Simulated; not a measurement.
Input:

Input:
```yaml
crystal:
  periodic: [false, false, false]
  atoms:
    - {symbol: Cl, position_ang: [-0.00000000, -0.00000000, -0.07122178]}
    - {symbol: H, position_ang: [0.00000000, 0.00000000, 1.21077034]}
basis:
  gaussian:
    orbitals: def2-TZVPD
hamiltonian:
  xc: {name: B2PLYP}
magnetization: {spin_polarized: true, initial_magnetization: 2}
correlation: {electrons: outside_noble_gas}
```

Question: What final total energy does it print?

Answer: -460.42094 Eh (B2PLYP/def2-TZVPD). This is the unrestricted triplet of HCl at the given geometry, an excited state; the ground state is a closed-shell singlet. The basis has 55 functions.
